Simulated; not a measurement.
Two structures of CH6N2O2, singlet, reached by relaxing down either side of one saddle point (PBE0-D4/def2-TZVP). Energies are electronic, without zero-point energy. Basis: def2-TZVPP and def2-QZVPP; cores frozen in the correlated methods. Extrapolation: Hartree–Fock as exp(−7.88 √X), correlation as X^−2.97. First:

```
atom    x (Å)    y (Å)    z (Å)
  H1  -0.7428  -0.1576  -0.6605
  O2  -0.5487  -0.9157  -0.0278
  C3   0.4369  -0.5264   0.7731
  N4   0.7487  -1.4768   1.6886
  O5   0.9917   0.5561   0.7180
  H6  -0.0113   1.6546  -0.9301
  N7  -0.7698   1.3142  -1.5177
  H8   1.5644  -1.3299   2.2519
  H9   0.3600  -2.3973   1.6043
 H10  -0.4681   1.3420  -2.4831
 H11  -1.5610   1.9368  -1.4166
```

Second:

```xyz
11
angstrom
H -1.1810 0.4173 -1.4262
O -0.6478 -1.1781 0.0226
C 0.2560 -0.7178 0.6964
N 0.8333 -1.3872 1.7245
O 0.7816 0.4916 0.5365
H 0.2921 0.9372 -0.2215
N -0.7495 1.3356 -1.5091
H 1.6610 -1.0210 2.1561
H 0.5964 -2.3539 1.8413
H -0.3796 1.4356 -2.4456
H -1.4626 2.0408 -1.3749
```

(1) Which bonds change from the first to the second?

(2) Give the saddle point's structure and its height above each. (To be estimated.)

T1 diagnostic: at most 0.015.

## Answers

(1) CH₃NO₂ ([NH2][C]([O])[OH]) + NH₃ → CH₃NO₂ ([NH2][C]([O])[OH]) + NH₃; bonds formed: H1–N7, O5–H6; bonds broken: H1–O2, H6–N7.

(2) By the calculation: 0.529 eV above the first and 0.529 eV above the second (CCSD(T) at an estimated basis limit (MP2 extrapolated from triple and quadruple zeta, plus CCSD(T) − MP2 in triple zeta)).
```
11
angstrom
H -0.9111 0.1461 -1.0022
O -0.6462 -0.9636 -0.1000
C 0.2935 -0.5321 0.6350
N 0.7351 -1.3488 1.6310
O 0.8397 0.6082 0.5303
H 0.1168 1.2336 -0.5661
N -0.6795 1.1845 -1.3520
H 1.5784 -1.0965 2.1115
H 0.4352 -2.3058 1.6266
H -0.3276 1.2314 -2.2987
H -1.4343 1.8432 -1.2154
```

Labels in which every atom is bracketed show which atoms are joined, not bond orders.

For scale, one of the runs: CCSD(T)/def2-TZVPP, 239 basis functions, launched by `dft run in.yaml --threads 4 --pin off --events-out ev --progress --plain --max-ram 9574MiB`. Hardware: 4 CPU threads of an Arm Neoverse V1, shared host. Wall time 3 min; peak host memory 5 GiB.
